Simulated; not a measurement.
The same path of C₃H₆S (10 atoms, charge 0, multiplicity 1) was run twice with different band settings. Lost on the way: C2–H8. Made: S4–H8.

The calculation used RKS PBE0-D4/6-31G.

Relaxed end points:

```xyz
10
Properties=species:S:1:pos:R:3
C -0.554 1.048 0.050
C -0.203 -0.406 0.414
C 0.951 -0.901 -0.385
S 0.937 -2.188 -1.440
H -0.867 1.119 -0.995
H -1.373 1.408 0.680
H 0.304 1.714 0.196
H -1.067 -1.062 0.269
H 0.074 -0.447 1.479
H 1.880 -0.337 -0.265
```

```xyz
10
Properties=species:S:1:pos:R:3
C -0.584 1.290 0.084
C 0.284 0.230 0.679
C 0.626 -0.930 0.112
S 0.133 -1.403 -1.583
H -1.145 0.913 -0.777
H -1.299 1.671 0.823
H 0.013 2.148 -0.256
H 0.090 -2.758 -1.358
H 0.690 0.429 1.671
H 1.275 -1.642 0.607
```

Common settings: movable images 9; climbing image yes; spring 5.0 eV/Å²; optimiser quadratic models (default); start path through a guess of the saddle point; iteration limit 60; end points relaxed.

| run | force threshold |
| --- | --- |
| 1 | 0.05 eV/Å |
| 2 | 0.5 eV/Å |

(1) What does each run give, and how far can it be trusted?

Answers

(1) Run 1: converged after 16 iterations, highest image 2.865 eV above the first end. Beside the main top the profile has a ripple of under 15 meV (maxima at images 4, 8), which may be a very shallow well or noise. Neighbouring images differ by up to 2.1 eV, so the band resolves the path poorly. A vibrational analysis at the climbing image gives one clearly imaginary mode, 1967i cm⁻¹: a first-order saddle point.
Run 2: converged after 15 iterations, highest image 2.868 eV above the first end. The threshold of 0.5 eV/Å is loose, so the images may lie well off the minimum-energy path. Beside the main top the profile has a ripple of under 15 meV (maxima at images 4, 8), which may be a very shallow well or noise. Neighbouring images differ by up to 2.1 eV, so the band resolves the path poorly. Another band between the same ends (9 images) ends at a top of the same energy, where a vibrational analysis finds 1 clearly imaginary mode.
The orbitals stay closed-shell, which can raise the energy where a bond breaks towards radicals; this wasn't checked here. Limits of this set-up: no polarisation functions.

Wall times: PBE0-D4/6-31G relaxation (2 runs, 10 atoms), 19 to 62 s each; PBE0-D4/6-31G vibrational analysis, 1.8 min; PBE0-D4/6-31G path search (2 runs, 10 atoms), 5.5 to 5.8 min each. They ran on one thread of Arm Neoverse V1. Launch command: `dft run input.yaml --threads 1 --pin off --max-ram 2048MiB --backend cpu --events-out ev --progress --plain --runs-dir out`. Each time covers all that its run computed. The hosts were shared with other jobs. The program was a development build.
